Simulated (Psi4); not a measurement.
**C2H4Cl2 (SMILES ClCCCl): BP86/6-31G(d) (Cholesky decomposition, spherical functions, cholesky tolerance 1e-05, sweep point 7)**

Aim: the vertical ionisation energy of C2H4Cl2 at BP86/6-31G* (Cholesky decomposition, spherical functions, cholesky tolerance 1e-05, sweep point 7), from 2 runs. Input form: a Python script.

Program for the calculation: Psi4 1.11.

**1. The system as given**

C2H4Cl2 has 8 atoms, charge 0, and is taken as a singlet. As SMILES, `ClCCCl`. Geometry: relaxed at PBE0-D4/def2-TZVP. This is one conformer, not always the lowest.

Bond lengths: Cl1–C2 1.776 Å, C2–C3 1.504 Å, C3–Cl4 1.776 Å, C2–H5 1.091 Å, C2–H6 1.089 Å, C3–H7 1.091 Å, C3–H8 1.089 Å. Some angles: Cl1–C2–C3 112.5°, C2–C3–Cl4 112.5°, Cl1–C2–H5 107.0°, Cl1–C2–H6 107.4°, C3–C2–H5 109.3°, C3–C2–H6 111.2°, C2–C3–H7 109.3°, C2–C3–H8 111.2°, Cl4–C3–H7 107.0°, Cl4–C3–H8 107.4°.

**2. The energy at BP86/6-31G(d) (Cholesky decomposition, spherical functions, cholesky tolerance 1e-05, sweep point 7)**

File c2h4cl2.py:

```python
import psi4

psi4.set_memory(1600000000)
psi4.set_num_threads(1)
psi4.set_output_file('output.dat', False)

geom = psi4.geometry("""
Cl    -2.043530     0.146710    -0.469250
C     -0.462920     0.562090     0.226000
C      0.627600    -0.371560    -0.222240
Cl     0.432340    -2.010930     0.432390
H     -0.226170     1.575680    -0.101920
H     -0.570340     0.551100     1.309740
H      1.589520     0.001780     0.133100
H      0.653500    -0.454880    -1.307840
symmetry c1
""")

psi4.set_options({
    'puream': True,
    'scf_type': 'cd',
    'dft_radial_points': 99,
    'dft_spherical_points': 590,
    'cholesky_tolerance': 1e-05,
})

energy_value, wavefunction = psi4.energy("bp86/6-31G*", return_wfn=True)
print(f'total energy {energy_value:.8f} hartree = {energy_value * 27.211386:.5f} eV')
```

Command:

```sh
$ python c2h4cl2.py
```

output.dat:

```text
[...]
  Running in c1 symmetry.
[...]
  Nuclear repulsion =  203.328104676692249
[...]
  Multiplicity = 1
[...]
  Nalpha       = 25
  Nbeta        = 25
[...]
    Number of basis functions: 72
[...]
   @RKS iter   1:  -998.83984206806451    1.69114e-02   8.82347e-03 DIIS/ADIIS
[...]
   @RKS iter   8:  -999.05954938756645   -1.31558e-08   3.86728e-07 DIIS
[...]
    Orbital Energies [Eh]
    ---------------------
    Doubly Occupied:
       1A   -100.715848     2A   -100.715831     3A     -9.980752
       4A     -9.980692     5A     -9.179823     6A     -9.179768
       7A     -7.005169     8A     -7.005162     9A     -6.993288
      10A     -6.993279    11A     -6.993030    12A     -6.993013
      13A     -0.820304    14A     -0.773369    15A     -0.668929
      16A     -0.568085    17A     -0.452168    18A     -0.444061
      19A     -0.404274    20A     -0.368901    21A     -0.364283
      22A     -0.274074    23A     -0.268807    24A     -0.261952
      25A     -0.258778
[...]
  @RKS Final Energy:  -999.05954938756645
   => Energetics <=
    Nuclear Repulsion Energy =            203.3281046766922486
    One-Electron Energy =               -1780.4544722605814968
    Two-Electron Energy =                 647.0247780926799805
    DFT Exchange-Correlation Energy =     -68.9579598963571812
    Empirical Dispersion Energy =           0.0000000000000000
    VV10 Nonlocal Energy =                  0.0000000000000000
    Total Energy =                       -999.0595493875664488
[...]
 Multipole Moments:
 ------------------------------------------------------------------------------------
     Multipole            Electronic (a.u.)      Nuclear  (a.u.)        Total (a.u.)
 ------------------------------------------------------------------------------------
 L = 1.  Multiply by 2.5417464519 to convert [e a0] to [Debye]
 Dipole X            :         -3.1472325            3.8673445            0.7201121
 Dipole Y            :         -3.6415121            4.4746982            0.8331860
 Dipole Z            :         -0.0719920            0.0884654            0.0164735
 Magnitude           :                                                    1.1013772
[...]
```

The script printed:

```text
total energy -999.05954939 hartree = -27185.79504 eV
```

Run time: 9 s. Hardware: 1 thread of Intel Xeon Platinum 8488C (Sapphire Rapids), shared host; peak memory 1 GiB.

**3. The doublet cation, same level**

File calc.py:

```python
import psi4

psi4.set_memory('1600 MB')
psi4.set_num_threads(1)
psi4.set_output_file('c2h4cl2.out', False)

geom = psi4.geometry("""
1 2
Cl    -2.043530     0.146710    -0.469250
C     -0.462920     0.562090     0.226000
C      0.627600    -0.371560    -0.222240
Cl     0.432340    -2.010930     0.432390
H     -0.226170     1.575680    -0.101920
H     -0.570340     0.551100     1.309740
H      1.589520     0.001780     0.133100
H      0.653500    -0.454880    -1.307840
symmetry c1
""")

psi4.set_options({
    'reference': 'uks',
    'puream': True,
    'scf_type': 'cd',
    'dft_radial_points': 99,
    'dft_spherical_points': 590,
    'cholesky_tolerance': 1e-05,
    'maxiter': 100,
})

energy_value = psi4.energy("bp86/6-31G*")
print(f'bp86/6-31G* energy: {energy_value:.10f} Eh')
```

Command:

```sh
$ python calc.py
```

c2h4cl2.out:

```text
[...]
  Running in c1 symmetry.
[...]
  Nuclear repulsion =  203.328104676692249
[...]
  Multiplicity = 2
[...]
  Nalpha       = 25
  Nbeta        = 24
[...]
    Number of basis functions: 72
[...]
   @UKS iter   1:  -998.48598561035158    3.70768e-01   8.52124e-03 ADIIS/DIIS
[...]
   @UKS iter  16:  -998.68223744383988   -3.60467e-09   7.05864e-07 DIIS
[...]
   @S^2 Observed:                7.509838874E-01
[...]
    Orbital Energies [Eh]
    ---------------------
    Alpha Occupied:
       1A   -100.989790     2A   -100.989773     3A    -10.202213
       4A    -10.202154     5A     -9.451807     6A     -9.451751
       7A     -7.275103     8A     -7.275093     9A     -7.272338
      10A     -7.272326    11A     -7.262150    12A     -7.262138
      13A     -1.067192    14A     -1.030811    15A     -0.906581
      16A     -0.794168    17A     -0.679388    18A     -0.672677
      19A     -0.634506    20A     -0.602226    21A     -0.599429
      22A     -0.526000    23A     -0.524103    24A     -0.518911
      25A     -0.502863
    Alpha Virtual:
[...]
  @UKS Final Energy:  -998.68223744383988
   => Energetics <=
    Nuclear Repulsion Energy =            203.3281046766922486
    One-Electron Energy =               -1768.0009611367147500
    Two-Electron Energy =                 634.5944090970282332
    DFT Exchange-Correlation Energy =     -68.6037900808455987
    Empirical Dispersion Energy =           0.0000000000000000
    VV10 Nonlocal Energy =                  0.0000000000000000
    Total Energy =                       -998.6822374438398811
[...]
 Multipole Moments:
 ------------------------------------------------------------------------------------
     Multipole            Electronic (a.u.)      Nuclear  (a.u.)        Total (a.u.)
 ------------------------------------------------------------------------------------
 L = 1.  Multiply by 2.5417464519 to convert [e a0] to [Debye]
 Dipole X            :         -3.1329751            3.8673445            0.7343695
 Dipole Y            :         -3.6253814            4.4746982            0.8493167
 Dipole Z            :         -0.0716282            0.0884654            0.0168373
 Magnitude           :                                                    1.1229073
[...]
```

On the terminal:

```text
bp86/6-31G* energy: -998.6822374438 Eh
```

Run time: 19 s. Hardware: 1 thread of Intel Xeon Platinum 8488C (Sapphire Rapids), shared host; peak memory 1 GiB.

**4. Results**

Level: BP86/6-31G* (Cholesky decomposition, spherical functions, cholesky tolerance 1e-05, sweep point 7).

| quantity | value |
| --- | --- |
| singlet C2H4Cl2: total energy | -999.05955 Eh |
| singlet C2H4Cl2: dipole moment | 2.80 D |
| singlet C2H4Cl2: HOMO energy | -7.04 eV |
| singlet C2H4Cl2: LUMO energy | -0.52 eV |
| singlet C2H4Cl2: HOMO–LUMO gap | 6.52 eV |
| doublet cation: total energy | -998.68224 Eh |
| doublet cation: HOMO energy (highest over α and β) | -13.52 eV |
| doublet cation: LUMO energy (lowest over α and β) | -13.48 eV |
| doublet cation: ⟨S²⟩ | 0.751 |
| vertical ionisation energy (to the doublet cation) | 10.267 eV |

**Reading.** The vertical ionisation energy comes to 10.27 eV (991 kJ/mol). −ε(HOMO) before ionisation, 7.04 eV, is 3.23 eV below this ionisation energy.
